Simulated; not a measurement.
Worked example: the step energy

An elementary step of C3H8O, singlet (C₃H₈O (CCOC) → CH₄O ([CH3][OH]) + C₂H₄ (C=C); O–C, C–H broken or loosened, O–H formed or tightened). “Start” and “end” are the PBE0-D4/def2-TZVP structures reached by relaxing down either side of its saddle point, with the molecules still in contact.

Computed with an electronic-structure code (basis: def2-TZVPP and def2-QZVPP); correlated methods freeze the cores.

Energies in eV:

| quantity | end | start |
| --- | --- | --- |
| Hartree–Fock, triple zeta (X = 3) | -5256.20674 | -5256.79278 |
| Hartree–Fock, quadruple zeta (X = 4) | -5256.46648 | -5257.05049 |
| MP2 correlation, X = 3 | -20.83177 | -20.96115 |
| MP2 correlation, X = 4 | -22.26761 | -22.38999 |
| CCSD(T) correlation, X = 3 | -22.80377 | -22.88022 |

**Question.** Work out the step energy at the basis limit: extrapolate Hartree–Fock as E(X) = E∞ + A exp(−7.88 √X) and the MP2 correlation as E(X) = E∞ + B X^−2.97 (the exponents that Neese and Valeev fitted for def2-TZVPP and QZVPP), then add CCSD(T) − MP2 in triple zeta.

**Answer.** Each step is linear, so take the differences first (end − start): Hartree–Fock 0.58604 (X = 3) and 0.58401 (X = 4); MP2 correlation 0.12938 and 0.12238; CCSD(T) correlation 0.07645.
Two points give E∞ = E(4) + w [E(4) − E(3)], with w = 1/(exp(7.88 (2 − √3)) − 1) = 0.1377 for Hartree–Fock and w = 1/((4/3)^2.97 − 1) = 0.7407 for the correlation.
Hartree–Fock: 0.58401 + 0.1377 × (-0.00203) = 0.5837 eV.
MP2 correlation: 0.12238 + 0.7407 × (-0.00700) = 0.1172 eV.
CCSD(T) − MP2: 0.07645 − 0.12938 = -0.0529 eV.
Sum: 0.5837 + 0.1172 + (-0.0529) = 0.6480 eV, or 14.94 kcal/mol. Plain CCSD(T) in triple zeta gives 0.6625 eV, so the larger basis shifts the result by -0.0145 eV.

The T1 diagnostic stays at or below 0.017.

Labels in which every atom is bracketed show which atoms are joined, not bond orders.

For scale, one of the runs: CCSD(T)/def2-TZVPP, 236 basis functions (an equivalent command: `dft run in.yaml --threads 4`). Hardware: 4 CPU threads, shared host. Wall time 100 s; peak host memory 4.6 GiB.
